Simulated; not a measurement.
Voigt–Reuss–Hill shear modulus (GPa) of solids drawn from the class of elemental solids other than molecular ones, at two levels: PBE (plane waves, PAW), and r²SCAN (plane waves, PAW).

```tsv
solid	PBE	r²SCAN	shift (%)
fcc Al	24.3	35.5	+46
diamond-structure Si	62.3	68.6	+10.1
fcc Pd	41.6	39.5	-5.0
bcc Cs	0.62	0.67	+8.1
fcc Cu	52.4	59.2	+13.0
bcc Ba	5.76	6.15	+6.8
double-hcp La	17.0	13.8	-18.8
diamond	518	549	+6.0
fcc Ir	221	239	+8.1
bcc Rb	0.88	0.93	+5.7
```

The shifts run from -18.8 % to +46 %, with a median of +7.4 %.

Over all 10 rows r²SCAN is the larger in 8.

The program's runs of these crystals have no spin polarisation. A magnetic state wasn't tried for fcc Pd with meta-GGA or hybrid levels, which favour moments.

Spin–orbit coupling is left out, also for the solids with elements from indium on (bcc Cs, bcc Ba, double-hcp La, fcc Ir); its size isn't shown.

Each level is taken at its own relaxed cell. The program's density-functional and Hartree–Fock values are scalar-relativistic unless marked +SOC, with PAW data made under PBE.
